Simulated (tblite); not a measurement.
**IPEA1-xTB run of C3H6O2S (SMILES C=C(OC)[SH]=O)**

Aim: the energy change on altering one bond length of C3H6O2S at IPEA1-xTB, from 2 runs. Input form: a Python script.

Program for the calculation: tblite 0.8.0.

16 further runs of the same task are left out: 16 set aside as unsound or not needed.

### Step 1. Starting point

C3H6O2S: 12 atoms, total charge 0, spin state singlet. SMILES: `C=C(OC)[SH]=O`. Geometry: relaxed at GFN2-xTB. This is one conformer, not always the lowest.

Bond lengths: C1–C2 1.327 Å, C2–O3 1.343 Å, O3–C4 1.416 Å, C2–S5 1.849 Å, S5–O6 1.463 Å, C1–H7 1.075 Å, C1–H8 1.073 Å, C4–H9 1.089 Å, C4–H10 1.095 Å, C4–H11 1.092 Å, S5–H12 1.424 Å. Some angles: C1–C2–O3 122.6°, C1–C2–S5 115.2°, O3–C2–S5 122.2°, C2–O3–C4 120.1°, C2–S5–O6 108.8°, C2–C1–H7 121.7°, C2–C1–H8 120.2°, O3–C4–H9 105.2°, O3–C4–H10 111.3°, O3–C4–H11 111.8°.

### Step 2. Energy and forces at IPEA1-xTB

script.py reads:

```python
# IPEA1-xTB energy and gradient
import json
import numpy as np
from tblite.interface import Calculator
from tblite.interface import symbols_to_numbers

geometry = """
C     -0.234940     0.365130    -2.060080
C     -0.147500     0.160390    -0.751980
O      0.113720    -1.047170    -0.224740
C      0.382300    -1.174420     1.159440
S     -0.475640     1.644120     0.301240
O     -1.313370     1.244730     1.431930
H     -0.064940    -0.425690    -2.768060
H     -0.483760     1.337520    -2.438500
H      0.543610    -2.238710     1.321960
H      1.287600    -0.626500     1.441700
H     -0.456830    -0.833480     1.768740
H      0.849760     1.594080     0.818340
"""
lines = [l.split() for l in geometry.strip().splitlines()]
symbols = [l[0] for l in lines]
numbers = np.array(symbols_to_numbers(symbols))
positions = np.array([l[1:4] for l in lines], float) / 0.5291772

calc = Calculator("IPEA1-xTB", numbers, positions, charge=0, uhf=0)
calc.set("accuracy", 0.1)
calc.add("spin-polarization", 1.0)
result = calc.singlepoint()

print(f"E(total): {result.get('energy'):.8f} Eh")
eps = np.atleast_2d(result.get("orbital-energies")) * 27.211386
occ = np.atleast_2d(result.get("orbital-occupations"))
filled = occ.sum(axis=0) if eps.shape[0] == 1 else occ[0]
homo = np.nonzero(filled > 0.5)[0].max()
print(f"HOMO {eps[0, homo]:.4f} eV")
if homo + 1 < eps.shape[1]:
    print(f"LUMO {eps[0, homo + 1]:.4f} eV, gap {eps[0, homo + 1] - eps[0, homo]:.4f} eV")
mu = result.get("dipole") * 2.541746
print(f"Dipole moment: {np.linalg.norm(mu):.4f} D, components " + " ".join(f"{c:.4f}" for c in mu))
q = result.get("charges")
g = result.get("gradient")
print("atom     charge      dE/dx        dE/dy        dE/dz   (Eh/bohr)")
for i, s in enumerate(symbols):
    print(f"{s:<2}{i + 1:<3} {q[i]:9.4f} {g[i, 0]:12.7f} {g[i, 1]:12.7f} {g[i, 2]:12.7f}")
print(f"gradient norm {np.linalg.norm(g):.6f} Eh/bohr")
out = {k: np.asarray(result.get(k)).tolist() for k in ("energy", "gradient", "charges", "dipole", "orbital-energies", "orbital-occupations")}
out.update(symbols=symbols, positions=(positions * 0.529177210903).tolist())
json.dump(out, open("results.json", "w"))
```

Started as:

```
$ python script.py
```

Output:

```text
------------------------------------------------------------
  cycle        total energy    energy error   density error
------------------------------------------------------------
      1     -23.47092951647  -2.3725496E+01   3.5558219E-01
      2     -23.56149438924  -9.0564873E-02   2.1806697E-01
      3     -23.48353884935   7.7955540E-02   1.8388537E-01
      4     -23.69801965409  -2.1448080E-01   6.4709311E-02
      5     -23.74953546806  -5.1515814E-02   5.6429798E-03
      6     -23.74994795950  -4.1249144E-04   3.3719677E-03
      7     -23.75003362117  -8.5661671E-05   1.0311999E-03
      8     -23.75003532767  -1.7064952E-06   5.3408396E-04
      9     -23.75003767808  -2.3504118E-06   9.9837772E-05
     10     -23.75003776219  -8.4113829E-08   4.2942234E-05
     11     -23.75003778640  -2.4203285E-08   7.7332780E-06
     12     -23.75003778684  -4.4149928E-10   1.1295038E-06
------------------------------------------------------------

 total:                                   0.031 sec
E(total): -23.75003779 Eh
HOMO -10.9068 eV
LUMO -6.4618 eV, gap 4.4450 eV
Dipole moment: 2.8888 D, components 2.8565 0.0125 -0.4305
atom     charge      dE/dx        dE/dy        dE/dz   (Eh/bohr)
C 1     -0.0859   -0.0000502    0.0014991   -0.0086035
C 2      0.0905    0.0014570   -0.0019281   -0.0038233
O 3     -0.2206    0.0032449   -0.0198103   -0.0033935
C 4      0.0328    0.0004530    0.0017444    0.0053696
S 5      0.1849   -0.0485213    0.0242417   -0.0047246
O 6     -0.3184    0.0104094   -0.0017604   -0.0074929
H 7      0.0487   -0.0009859    0.0027544    0.0059903
H 8      0.0491    0.0011705   -0.0037312    0.0038448
H 9      0.0535   -0.0008900    0.0020198   -0.0023473
H 10     0.0465    0.0015909   -0.0011307   -0.0005846
H 11     0.0441   -0.0014381   -0.0000465    0.0003480
H 12     0.0749    0.0335599   -0.0038521    0.0154170
gradient norm 0.071730 Eh/bohr
```

It took 0.35 s on 1 thread of Intel Xeon at 2.50GHz (Skylake/Cascade Lake), shared host.

### Step 3. The distorted shape, same level

script.py reads:

```python
import json
import numpy as np
from tblite.interface import Calculator

symbols = ["C", "C", "O", "C", "S", "O", "H", "H", "H", "H", "H", "H"]
numbers = np.array([6, 6, 8, 6, 16, 8, 1, 1, 1, 1, 1, 1])
positions = np.array([  # bohr
    [-0.700969, 1.885512, -2.822705],
    [-0.535732, 1.498610, -0.350754],
    [-0.042097, -0.783348, 0.645585],
    [0.465445, -1.023816, 3.261306],
    [-1.155826, 4.302453, 1.639543],
    [-2.738907, 3.547715, 3.776238],
    [-0.122719, -0.804438, -5.230875],
    [-1.171171, 3.723063, -3.537815],
    [0.770277, -3.035032, 3.568425],
    [2.176214, 0.011603, 3.794700],
    [-1.120281, -0.379533, 4.412716],
    [1.348817, 4.207891, 2.616721],
])

xtb = Calculator("IPEA1-xTB", numbers, positions, charge=0, uhf=0)
xtb.set("verbosity", 0)
xtb.set("accuracy", 0.1)
xtb.add("spin-polarization", 1.0)
sp = xtb.singlepoint()

print(f"Total energy: {sp.get('energy'):.8f} Eh")
eps = np.atleast_2d(sp.get("orbital-energies")) * 27.211386
occ = np.atleast_2d(sp.get("orbital-occupations"))
filled = occ.sum(axis=0) if eps.shape[0] == 1 else occ[0]
homo = np.nonzero(filled > 0.5)[0].max()
print("  MO   occupation   energy/eV")
for i in range(max(0, homo - 4), min(eps.shape[1], homo + 5)):
    print(f"{i + 1:4d} {filled[i]:10.4f} {eps[0, i]:12.4f}")
mu = sp.get("dipole") * 2.541746
print(f"|mu|: {np.linalg.norm(mu):.4f} D, components " + " ".join(f"{c:.4f}" for c in mu))
q = sp.get("charges")
g = sp.get("gradient")
print("atom     charge      dE/dx        dE/dy        dE/dz   (Eh/bohr)")
for i, s in enumerate(symbols):
    print(f"{s:<2}{i + 1:<3} {q[i]:9.4f} {g[i, 0]:12.7f} {g[i, 1]:12.7f} {g[i, 2]:12.7f}")
print(f"gradient norm {np.linalg.norm(g):.6f} Eh/bohr")
out = {k: np.asarray(sp.get(k)).tolist() for k in ("energy", "gradient", "charges", "dipole", "orbital-energies", "orbital-occupations")}
out.update(symbols=symbols, positions=(positions * 0.529177210903).tolist())
json.dump(out, open("results.json", "w"))
```

Started as:

```
$ python script.py
```

Output:

```text
Total energy: -23.57760334 Eh
  MO   occupation   energy/eV
  14     1.0000     -14.0859
  15     1.0000     -13.0593
  16     1.0000     -12.2658
  17     1.0000     -11.6489
  18     1.0000     -10.9506
  19     0.0000      -7.9171
  20     0.0000      -6.5900
  21     0.0000      -5.8667
  22     0.0000      -5.5575
|mu|: 2.9830 D, components 2.6752 0.9577 0.9079
atom     charge      dE/dx        dE/dy        dE/dz   (Eh/bohr)
C 1     -0.0648   -0.0109079    0.0475091    0.0169088
C 2      0.0887   -0.0040602    0.0265721    0.0302953
O 3     -0.2231    0.0040881   -0.0261391   -0.0048567
C 4      0.0321    0.0007139    0.0018713    0.0064983
S 5      0.2041   -0.0454787    0.0164308   -0.0076732
O 6     -0.3063    0.0080580   -0.0011424   -0.0040868
H 7     -0.0019    0.0155187   -0.0724038   -0.0652829
H 8      0.0420   -0.0014824    0.0088923    0.0154848
H 9      0.0535   -0.0008601    0.0019075   -0.0024865
H 10     0.0469    0.0015707   -0.0010769   -0.0008595
H 11     0.0447   -0.0016059    0.0001581   -0.0000386
H 12     0.0843    0.0344458   -0.0025790    0.0160969
gradient norm 0.138160 Eh/bohr
```

Run time: 0.37 s. Hardware: 1 thread of Intel Xeon at 2.50GHz (Skylake/Cascade Lake), shared host.

### Step 4. Results

At IPEA1-xTB:

```
                                                         quantity         value
                                        first shape: total energy  -23.75004 Eh
                                       first shape: dipole moment        2.89 D
                                         first shape: HOMO energy     -10.91 eV
                                         first shape: LUMO energy      -6.46 eV
                                       first shape: HOMO–LUMO gap       4.45 eV
                            first shape: largest force on an atom    2.800 eV/Å
                                    distorted shape: total energy  -23.57760 Eh
                                   distorted shape: dipole moment        2.98 D
                                     distorted shape: HOMO energy     -10.95 eV
                                     distorted shape: LUMO energy      -7.92 eV
                                   distorted shape: HOMO–LUMO gap       3.03 eV
                        distorted shape: largest force on an atom    5.076 eV/Å
energy change with the C1–H7 bond stretched from 1.075 to 1.935 Å      4.692 eV
```

What this shows: With the C1–H7 bond stretched from 1.075 to 1.935 Å the energy rises by 4.69 eV (453 kJ/mol). The first shape isn't relaxed at this level, so the change isn't measured from a minimum. The largest force (first shape) is 2.80 eV/Å: the shape isn't a stationary point for this species at this level. Mulliken charges (distorted shape) run from -0.31 on O6 to +0.20 on S5.
